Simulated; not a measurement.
**Molecular dynamics of C$_{2}$H$_{5}$S**

The input (input.yaml):

```yaml
crystal:
  periodic: [false, false, false]
  atoms:
    - { symbol: C, position_ang: [-0.826317, 1.134112, -0.725967] }
    - { symbol: S, position_ang: [0.889872, 0.66287, -0.45581] }
    - { symbol: C, position_ang: [0.672473, -0.925641, 0.507588] }
    - { symbol: H, position_ang: [-1.590337, 0.772798, -0.067508] }
    - { symbol: H, position_ang: [-1.001689, 1.964505, -1.37747] }
    - { symbol: H, position_ang: [0.141299, -0.729848, 1.425513] }
    - { symbol: H, position_ang: [1.663283, -1.287572, 0.729723] }
    - { symbol: H, position_ang: [0.143415, -1.648323, -0.091769] }
magnetization:
  spin_polarized: true
  initial_magnetization: 1
basis:
  gaussian: { orbitals: "6-31G" }
hamiltonian:
  xc: hf
md:
  timestep: 4.0
  n_steps: 40
  ensemble: nvt_langevin
  temperature: 500.0
  initial_velocities: maxwell_boltzmann
  seed: 616065
  friction: 0.005
```

Launched with:

```bash
$ dft run input.yaml --threads 1 --pin off --max-ram 2048MiB --backend cpu --events-out ev --progress --plain --runs-dir out
```

It starts from a relaxed structure.

Output, in part (one step line in 2, the closing report, with atoms numbered from 0):

```
md step     0: t =     0.00 fs  T =   437.5 K  F+E_penalty+E_count = -12953.68859913 eV  E_kin = 0.452410 eV  (35 SCF iters)
md step     2: t =     8.00 fs  T =  3780.6 K  F+E_penalty+E_count = -12951.27862822 eV  E_kin = 3.909452 eV  (32 SCF iters)
md step     4: t =    16.00 fs  T = 369924.5 K  F+E_penalty+E_count = -12922.41821578 eV  E_kin = 382.531554 eV  (47 SCF iters)
md step     6: t =    24.00 fs  T = 2023177.1 K  F+E_penalty+E_count = -12933.69154379 eV  E_kin = 2092.126945 eV  (132 SCF iters)
md step     8: t =    32.00 fs  T = 1869966.8 K  F+E_penalty+E_count = -12934.08663185 eV  E_kin = 1933.695257 eV  (3794 SCF iters)
md step    10: t =    40.00 fs  T = 1727876.9 K  F+E_penalty+E_count = -12934.06966864 eV  E_kin = 1786.762907 eV  (603 SCF iters)
md step    12: t =    48.00 fs  T = 1596354.4 K  F+E_penalty+E_count = -12934.06877754 eV  E_kin = 1650.758179 eV  (637 SCF iters)
md step    14: t =    56.00 fs  T = 1471071.9 K  F+E_penalty+E_count = -12934.06862374 eV  E_kin = 1521.206063 eV  (563 SCF iters)
md step    16: t =    64.00 fs  T = 1361478.4 K  F+E_penalty+E_count = -12934.06858870 eV  E_kin = 1407.877603 eV  (581 SCF iters)
md step    18: t =    72.00 fs  T = 1255288.6 K  F+E_penalty+E_count = -12934.06857609 eV  E_kin = 1298.068870 eV  (305 SCF iters)
md step    20: t =    80.00 fs  T = 1157226.3 K  F+E_penalty+E_count = -12934.06857043 eV  E_kin = 1196.664557 eV  (370 SCF iters)
md step    22: t =    88.00 fs  T = 1069055.2 K  F+E_penalty+E_count = -12934.06856755 eV  E_kin = 1105.488567 eV  (371 SCF iters)
md step    24: t =    96.00 fs  T = 985159.9 K  F+E_penalty+E_count = -12934.06856595 eV  E_kin = 1018.734120 eV  (384 SCF iters)
md step    26: t =   104.00 fs  T = 908326.0 K  F+E_penalty+E_count = -12934.06856501 eV  E_kin = 939.281751 eV  (289 SCF iters)
md step    28: t =   112.00 fs  T = 835957.8 K  F+E_penalty+E_count = -12934.06856443 eV  E_kin = 864.447262 eV  (362 SCF iters)
md step    30: t =   120.00 fs  T = 770447.2 K  F+E_penalty+E_count = -12934.06856405 eV  E_kin = 796.703998 eV  (364 SCF iters)
md step    32: t =   128.00 fs  T = 709758.0 K  F+E_penalty+E_count = -12934.06856379 eV  E_kin = 733.946567 eV  (235 SCF iters)
md step    34: t =   136.00 fs  T = 657551.8 K  F+E_penalty+E_count = -12934.06856361 eV  E_kin = 679.961177 eV  (234 SCF iters)
md step    36: t =   144.00 fs  T = 605405.4 K  F+E_penalty+E_count = -12934.06856348 eV  E_kin = 626.037623 eV  (242 SCF iters)
md step    38: t =   152.00 fs  T = 556972.9 K  F+E_penalty+E_count = -12934.06856339 eV  E_kin = 575.954514 eV  (221 SCF iters)
md step    40: t =   160.00 fs  T = 513944.0 K  F+E_penalty+E_count = -12934.06856332 eV  E_kin = 531.459192 eV  (2124 SCF iters)
Total energy: -12934.06856332 eV, -475.3182526754 hartree
Atom 0 at   -20.852502   -13.579081     4.638009 Å, force     0.000000     0.000000    -0.000000 eV/Å
Atom 1 at    13.378871     1.112893     0.375472 Å, force    -0.000000    -0.000000     0.000000 eV/Å
Atom 2 at   -33.454410    31.008047    -3.463293 Å, force     0.000000    -0.000000     0.000000 eV/Å
Atom 3 at   -38.927137   -16.841353    39.505896 Å, force    -0.000000    -0.000000     0.000000 eV/Å
Atom 4 at  -119.711697   194.644254  -141.178981 Å, force    -0.000000     0.000000    -0.000000 eV/Å
Atom 5 at     1.356020     6.513305    -0.360310 Å, force    -0.000000     0.000000    -0.000000 eV/Å
Atom 6 at   422.728732  -362.905631   101.057500 Å, force     0.000000    -0.000000     0.000000 eV/Å
Atom 7 at    -6.753846   -38.742183   -35.124237 Å, force    -0.000000    -0.000000    -0.000000 eV/Å
Dipole moment:     0.000001     0.000000    -0.000000 e Å
```

All steps were run. The temperature shot up to 2e+06 K, far beyond the bath's, so the integration failed: the time step of 4 fs is too long for the fastest motions that this run met, and the later frames carry no physical meaning.

Parted: C1–S2 1.80 → 37.49 Å, C1–H4 1.07 → 39.41 Å, C1–H5 1.07 → 272.75 Å, S2–C3 1.87 → 55.69 Å, C3–H6 1.08 → 42.68 Å, C3–H7 1.08 → 611.72 Å. It ends as C + C + H + H + H + H + H + S. Pairs count as bonded within 1.25 times the sum of covalent radii (0.12 Å more for H–H).

Last frame:

```xyz
8
Properties=species:S:1:pos:R:3
C -20.852 -13.579 4.638
S 13.379 1.113 0.376
C -33.454 31.008 -3.463
H -38.927 -16.841 39.506
H -119.712 194.644 -141.179
H 1.356 6.513 -0.360
H 422.729 -362.906 101.058
H -6.754 -38.742 -35.124
```

Time of the run: 120 s on 1 thread of Arm Neoverse V1, on a shared host, peak memory 0.11 GiB.
